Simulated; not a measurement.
Basis-set extrapolation for C₃H₆ClF (`CC(C)(F)Cl`) (PBE0-D4/def2-TZVP geometry, frozen core). Multiplicity 1, RHF reference.

```json
{"": "HF", "def2-TZVPP": "-676.145445", "def2-QZVPP": "-676.167972"}
{"": "MP2 correlation", "def2-TZVPP": "-0.961579", "def2-QZVPP": "-1.038975"}
{"": "CCSD(T) correlation", "def2-TZVPP": "-1.045444", "def2-QZVPP": "not run"}
```

Energies in hartree. Use E(X) = E(∞) + A·exp(−7.88·√X) for Hartree–Fock and E(X) = E(∞) + B·X^(−2.97) for correlation, with X = 3 and 4, and add CCSD(T) minus MP2 of the smaller set to the MP2 limit.

**Question.** What is the CCSD(T) energy at the basis-set limit?

**Answer.** HF limit: -676.167972 + (-0.022527) × 0.13774 = -676.17107. MP2 limit: -1.038975 + (-0.077396) × 0.74074 = -1.09631. Higher-order term: -1.045444 − (-0.961579) = -0.08387. Total: -677.35125 hartree, 421.0 kJ/mol below CCSD(T)/def2-TZVPP.

Wall times of runs on this molecule (11 atoms): PBE0-D4/def2-TZVPP single point, 2.9 s; CCSD(T)/def2-TZVPP single point, 2.8 min. They ran on 4 threads of Arm Neoverse V1. The hosts were shared, so the times are rough. The program was a development build.
